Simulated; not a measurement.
Isomers of C4H8F2

2 of its isomers, all singlets with charge 0: A = `CC(F)C(C)F`; B = `CCC(F)CF`.

Shapes, held fixed at every level: PBE0-D4/def2-TZVP. Flexible molecules stand in one conformer, not always the lowest. Programs: an electronic-structure code.

A:

```xyz
14

C    -1.7160    0.8970   -0.0467
C    -0.2193    0.7271   -0.0479
F     0.2981    1.3154    1.0990
C     0.2305   -0.7185   -0.1210
C     1.7120   -0.9032    0.0787
F    -0.4458   -1.4627    0.8371
H    -2.1545    0.3777    0.8057
H    -1.9718    1.9556    0.0096
H    -2.1445    0.4853   -0.9634
H     0.2304    1.2520   -0.9005
H    -0.0810   -1.1078   -1.0988
H     2.2680   -0.3664   -0.6934
H     2.0126   -0.5194    1.0538
H     1.9683   -1.9615    0.0167
```

B:

```xyz
14

C    -1.4411   -1.1699    0.6019
C    -0.0895   -0.7798    0.0305
C     0.1252    0.7178    0.0098
F    -0.8823    1.3167   -0.7357
C     1.4507    1.0963   -0.5909
F     1.6995    2.4404   -0.4196
H    -1.5706   -2.2536    0.5920
H    -1.5435   -0.8296    1.6358
H    -2.2513   -0.7264    0.0216
H     0.0146   -1.1632   -0.9905
H     0.7144   -1.2301    0.6219
H     0.0545    1.1352    1.0217
H     2.2551    0.5348   -0.1053
H     1.4514    0.8823   -1.6642
```

Electronic energies in kJ/mol, without zero-point or thermal terms.

```
               level                    kind  B − A
       HF/def2-TZVPP            Hartree–Fock  +16.0
    SPW92/def2-TZVPP                     LDA  +22.4
   PBE-D4/def2-TZVPP                     GGA  +18.5
r2SCAN-D4/def2-TZVPP                meta-GGA  +21.5
  wB97M-V/def2-TZVPP  range-separated hybrid  +20.1
  wB97X-V/def2-TZVPP  range-separated hybrid  +19.5
CCSD(T)/CBS estimate   coupled cluster or CI  +19.0
```

The highest level, CCSD(T)/CBS estimate, puts A lowest of these. All levels agree on that. The B − A difference spans +16.0 to +22.4 kJ/mol over the levels. The CBS estimate extrapolates MP2 from def2-TZVPP and def2-QZVPP and adds CCSD(T) − MP2 in the triple-zeta set, cores frozen.

Timing: 16 timed runs behind this (inputs of 14 atoms) took 1.1 s to 12 min of wall time each (median 7.5 s), on 4 threads of AMD EPYC 7R32 or Intel Xeon 6975P-C. Among them: PBE-D4/def2-TZVPP single point (2 runs), 1.9 to 2.9 s each; wB97X-V/def2-TZVPP single point (2 runs), 4.7 to 8 s each; MP2/def2-QZVPP single point (2 runs), 21 to 33 s each; CCSD(T)/def2-TZVPP single point (2 runs), 3.1 to 12 min each. The times give a sense of scale, and aren't a controlled comparison. The hosts were shared with other jobs. The program was a development build.
